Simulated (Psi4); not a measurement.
# N2H4 (hydrazine): MP2/pcseg-2 (density fitting, density fitting for correlation, sweep point 3)

Aim: the vertical ionisation energy of N2H4 (hydrazine) at MP2/pcseg-2 (density fitting, density fitting for correlation, sweep point 3), from 2 runs. 

Program for the calculation: Psi4 1.11.

**1. The molecule**

N2H4: 6 atoms, total charge 0, spin state singlet. As SMILES, `NN`. The coordinates come from a PBE0-D4/def2-TZVP relaxation. This is one conformer, not always the lowest.

Bond lengths: N1–N2 1.415 Å, N1–H3 1.014 Å, N1–H4 1.011 Å, N2–H5 1.014 Å, N2–H6 1.011 Å. Angles: N1–N2–H5 112.7°, N1–N2–H6 108.2°, N2–N1–H3 112.7°, N2–N1–H4 108.2°, H5–N2–H6 108.3°, H3–N1–H4 108.3°.

**2. The energy at MP2/pcseg-2 (density fitting, density fitting for correlation, sweep point 3)**

The input, calc.inp:

```
memory 1600 MB

molecule geom {
  0 1
  N     -0.135100    -0.701700     0.195900
  N      0.447300     0.583800     0.089900
  H     -1.076200    -0.737600    -0.180500
  H      0.438700    -1.352200    -0.322700
  H      0.103900     1.104700    -0.709700
  H      0.221500     1.102900     0.927100
  symmetry c1
}

set basis pcseg-2
set reference rhf
set puream true
set scf_type df
set num_frozen_docc 2

energy('mp2')
```

Launch:

```sh
psi4 -i calc.inp -o calc.out -n 1
```

calc.out:

```text
[...]
  Running in c1 symmetry.
[...]
  Nuclear repulsion =   41.833711016275608
[...]
  Multiplicity = 1
[...]
  Nalpha       = 9
  Nbeta        = 9
[...]
    Number of basis functions: 116
[...]
   @DF-RHF iter   1:  -111.12659934931686   -5.09110e-01   3.81527e-03 ADIIS/DIIS
[...]
   @DF-RHF iter  10:  -111.22484922974351   -2.24532e-11   8.94477e-09 DIIS
[...]
    Orbital Energies [Eh]
    ---------------------
    Doubly Occupied:
       1A    -15.561999     2A    -15.561503     3A     -1.259167
       4A     -1.007287     5A     -0.680002     6A     -0.669735
       7A     -0.613431     8A     -0.412257     9A     -0.407047
[...]
  @DF-RHF Final Energy:  -111.22484922974351
   => Energetics <=
    Nuclear Repulsion Energy =             41.8337110162756076
    One-Electron Energy =                -233.7722619646673934
    Two-Electron Energy =                  80.7137017186482808
    Total Energy =                       -111.2248492297435121
[...]
 Multipole Moments:
 ------------------------------------------------------------------------------------
     Multipole            Electronic (a.u.)      Nuclear  (a.u.)        Total (a.u.)
 ------------------------------------------------------------------------------------
 L = 1.  Multiply by 2.5417464519 to convert [e a0] to [Debye]
 Dipole X            :          0.1958025           -0.7676393           -0.5718368
 Dipole Y            :         -0.0739269            0.2898422            0.2159154
 Dipole Z            :          0.1792595           -0.7028019           -0.5235424
 Magnitude           :                                                    0.8048065
[...]
```

Wall time 1.4 s (1 thread of Intel Xeon 6975P-C (Granite Rapids), shared host); peak memory 0.22 GiB.

**3. The doublet cation**

The input, input.dat:

```
memory 1.6 GB

molecule {
  1 2
  N     -0.135100    -0.701700     0.195900
  N      0.447300     0.583800     0.089900
  H     -1.076200    -0.737600    -0.180500
  H      0.438700    -1.352200    -0.322700
  H      0.103900     1.104700    -0.709700
  H      0.221500     1.102900     0.927100
  symmetry c1
}

set {
  basis           pcseg-2
  reference       uhf
  puream          true
  scf_type        df
  num_frozen_docc 2
  maxiter         150
}

e_tot, wfn = energy("mp2", return_wfn=True)
print_variables()
```

Launch:

```sh
psi4 input.dat output.dat -n 1
```

output.dat:

```text
[...]
  Running in c1 symmetry.
[...]
  Nuclear repulsion =   41.833711016275608
[...]
  Multiplicity = 2
[...]
  Nalpha       = 9
  Nbeta        = 8
[...]
    Number of basis functions: 116
[...]
   @DF-UHF iter   1:  -110.81711496625215   -1.99626e-01   2.41642e-03 ADIIS/DIIS
[...]
   @DF-UHF iter  17:  -110.87937312243960   -5.65592e-12   6.18807e-09 DIIS
[...]
   @S^2 Observed:                7.830819901E-01
[...]
    Orbital Energies [Eh]
    ---------------------
    Alpha Occupied:
       1A    -15.939069     2A    -15.938557     3A     -1.629140
       4A     -1.374125     5A     -1.027970     6A     -1.023757
       7A     -0.964710     8A     -0.810496     9A     -0.794271
    Alpha Virtual:
      10A     -0.111594    11A     -0.077871    12A     -0.043808
      13A     -0.039749    14A      0.073712    15A      0.121104
      16A      0.139249    17A      0.144428    18A      0.173631
      19A      0.213308    20A      0.231186    21A      0.270582
      22A      0.315486    23A      0.325184    24A      0.337808
      25A      0.340485    26A      0.387618    27A      0.562364
[...]
  @DF-UHF Final Energy:  -110.87937312243960
   => Energetics <=
    Nuclear Repulsion Energy =             41.8337110162756076
    One-Electron Energy =                -227.6403598402472426
    Two-Electron Energy =                  74.9272757015320394
    Total Energy =                       -110.8793731224396026
  UHF NO Occupations:
  HONO-2 :    7  A 1.9991659
  HONO-1 :    8  A 1.9854189
[...]
 Multipole Moments:
 ------------------------------------------------------------------------------------
     Multipole            Electronic (a.u.)      Nuclear  (a.u.)        Total (a.u.)
 ------------------------------------------------------------------------------------
 L = 1.  Multiply by 2.5417464519 to convert [e a0] to [Debye]
 Dipole X            :          0.2230556           -0.7676393           -0.5445837
 Dipole Y            :         -0.0842574            0.2898422            0.2055849
 Dipole Z            :          0.2042383           -0.7028019           -0.4985636
 Magnitude           :                                                    0.7664217
[...]
```

It took 1.6 s on 1 thread of Intel Xeon 6975P-C (Granite Rapids), shared host; peak memory 0.22 GiB.

**4. Results**

Level: MP2/pcseg-2 (density fitting, density fitting for correlation, sweep point 3), 2 core orbitals frozen.

```
                                                                  quantity          value
                                                singlet N2H4: total energy  -111.65979 Eh
                         singlet N2H4: HOMO energy (Hartree–Fock orbitals)      -11.08 eV
                         singlet N2H4: LUMO energy (Hartree–Fock orbitals)        2.71 eV
                       singlet N2H4: HOMO–LUMO gap (Hartree–Fock orbitals)       13.79 eV
                 singlet N2H4: correlation energy (2 core orbitals frozen)     -434.9 mEh
                                              doublet cation: total energy  -111.28337 Eh
doublet cation: HOMO energy (Hartree–Fock orbitals) (highest over α and β)      -17.64 eV
 doublet cation: LUMO energy (Hartree–Fock orbitals) (lowest over α and β)       -7.90 eV
               doublet cation: correlation energy (2 core orbitals frozen)     -404.0 mEh
                         doublet cation: ⟨S²⟩ of the reference determinant          0.783
                        vertical ionisation energy (to the doublet cation)      10.243 eV
```

What this shows: The vertical ionisation energy comes to 10.24 eV (988 kJ/mol).
